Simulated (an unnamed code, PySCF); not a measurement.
Molecule: C₂H₂Cl₂, net charge 0, singlet state. 
Geometry from a B3LYP-D3(BJ)/def2-TZVP (unnamed code) optimisation:
```
C
C 1 1.3247
H 1 1.0801 2 120.58
H 2 1.0801 1 120.58 3 0.00
Cl 2 1.7206 4 114.38 1 180.00
Cl 1 1.7206 3 114.38 2 180.00
```
Charge 0, spin multiplicity 1.


Wanted: enthalpy of formation at 298 K (from the atomisation energy, B3LYP-D3(BJ)/def2-TZVP harmonic zero-point and thermal terms from PySCF, and the atoms' enthalpies of formation in the G2/97 table; no spin-orbit terms, and no core term in the frozen-core levels), in kcal/mol. Valence correlation only, unless marked. UHF or UKS for open shells. No spin-orbit coupling. Non-relativistic. The coupled-cluster limit lacks core correlation, which all-electron functionals hold. CBS(X,Y): correlation extrapolated as X^-3; Hartree-Fock from the larger set.

```json
[
 {"level": "HF/aug-cc-pV(Q+d)Z", "program": "unnamed code", "enthalpy of formation at 298 K (kcal/mol)": "154.2", "minus last row": "154.1"},
 {"level": "BHLYP/def2-TZVPD", "program": "unnamed code", "enthalpy of formation at 298 K (kcal/mol)": "26.8", "minus last row": "26.7"},
 {"level": "TPSSh-D3(BJ)/def2-TZVPD", "program": "PySCF + dftd3", "enthalpy of formation at 298 K (kcal/mol)": "-3.7", "minus last row": "-3.8"},
 {"level": "MP2/cc-pV(Q+d)Z", "program": "unnamed code", "enthalpy of formation at 298 K (kcal/mol)": "-10.6", "minus last row": "-10.7"},
 {"level": "CCSD/aug-cc-pV(D+d)Z", "program": "unnamed code", "enthalpy of formation at 298 K (kcal/mol)": "49.9", "minus last row": "49.8"},
 {"level": "CCSD/cc-pV(T+d)Z", "program": "unnamed code", "enthalpy of formation at 298 K (kcal/mol)": "29.0", "minus last row": "28.9"},
 {"level": "CCSD(T)/CBS(cc-pV(T+d)Z,cc-pV(Q+d)Z)", "program": "unnamed code", "enthalpy of formation at 298 K (kcal/mol)": "0.1", "minus last row": "0.0"}
]
```
